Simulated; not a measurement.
## Hydrogen abstraction

Start structure (C₂H₅F₂, doublet), relaxed at PBE0-D4/def2-TZVP:

```
9
angstrom
H -0.7810 -0.7951 0.6667
C -0.2426 -1.6576 0.2708
F 0.7379 -1.2130 -0.5955
C 0.3864 2.0812 -0.2566
F -0.7187 1.7989 0.4392
H 0.2311 -2.2117 1.0837
H -0.9262 -2.3095 -0.2769
H 0.4225 3.0858 -0.6563
H 0.8905 1.2210 -0.6752
```

The step: CH₂F ([CH2][F]) + CH₃F ([CH3][F]) → CH₂F ([CH2][F]) + CH₃F ([CH3][F]); bonds formed: H1–C4; bonds broken: H1–C2. Basis: def2-TZVPP and def2-QZVPP; cores frozen in the correlated methods; orbitals are unrestricted. Extrapolation: Hartree–Fock as exp(−7.88 √X), correlation as X^−2.97. Energies below are by CCSD(T) at an estimated basis limit (MP2 extrapolated from triple and quadruple zeta, plus CCSD(T) − MP2 in triple zeta).

(1) What are the electronic barrier and the energy of the step, from the start structure to the end structure? (To be estimated.)

No T1 diagnostic of these runs exceeds 0.015. ⟨S²⟩ of the unrestricted Hartree–Fock references: 0.76 to 0.79 (a pure state has 0.75).

Answers

(1) By the calculation: Barrier 0.881 eV; step energy 0.000 eV (both ends alike: a degenerate step); reverse barrier, their difference, 0.881 eV. Barrier and step energy count from the start structure, the reverse barrier from the end structure.

The saddle point: One imaginary mode of 1676i cm⁻¹.
| pair | start (Å) | saddle (Å) | end (Å) |
| --- | --- | --- | --- |
| H1–C4 | 3.24 | 1.35 | 1.09 |
| H1–C2 | 1.09 | 1.35 | 3.24 |

Zero-point energy (harmonic, PBE0-D4): ZPE is 1.770 eV at the start and 1.685 eV at the saddle, so the barrier goes from 0.881 to 0.796 eV.

Labels in which every atom is bracketed show which atoms are joined, not bond orders.

For scale, one of the runs: CCSD(T)/def2-TZVPP, 194 basis functions, launched by `dft run in.yaml --threads 4 --pin off --events-out ev --progress --plain --max-ram 9574MiB`. Hardware: 4 CPU threads of a Oxide Virtual Turin-like, shared host. Wall time 3 min; peak host memory 6.6 GiB.
